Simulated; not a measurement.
Input (B3LYP/def2-TZVPD):

Input:
```yaml
crystal:
  periodic: [false, false, false]
  atoms:
    - {symbol: Li, position_ang: [-0.00000000, -0.00000000, -1.22205568]}
    - {symbol: F, position_ang: [0.00000000, 0.00000000, 0.40735189]}
basis:
  gaussian:
    orbitals: def2-TZVPD
hamiltonian:
  xc: {name: B3LYP}
total_charge: -1
magnetization: {spin_polarized: true, initial_magnetization: 1}
output: {forces: true}
```

Output:

```
WARN dft: RAYON_NUM_THREADS=1 ignored (pool sized by the plan → 1); use --threads N
Functional definition: B3LYP
integrals: 0.01 GiB planned
362 factors; their error is unknown
mean field: 0.12 GiB planned
mean field evaluation 1: about -2810.9657 eV, gradient 1.4e2 eV
mean field evaluation 2: about -2817.5900 eV, gradient 2.0e2 eV
mean field evaluation 4: about -2923.8070 eV, gradient 1.6e1 eV
mean field evaluation 8: about -2925.0156 eV, gradient 4.9e-2 eV
mean field evaluation 16: about -2925.0218 eV, gradient 6.3e-5 eV
mean field evaluation 32: about -2924.0359 eV, gradient 2.4e-1 eV
mean field -2925.02176139 eV, -107.4925670800 hartree, gradient 1.2e-5 eV, S^2 0.750039; 6 other end points of the search recorded, 0 dependent functions left out
the calculation of the forces begins
reference -2925.02197349 eV, -107.4925748746 hartree; 7, 6 occupied and 50, 51 virtual orbitals, 362 factors
Total energy: -2925.02197349 eV, -107.4925748746 hartree
Atom 0 at    -0.000000    -0.000000    -1.222056 Å, force     0.000000     0.000000    -0.103500 eV/Å
Atom 1 at     0.000000     0.000000     0.407352 Å, force    -0.000000    -0.000000     0.103500 eV/Å
Dipole moment:    -0.000000    -0.000000     1.276185 e Å
```
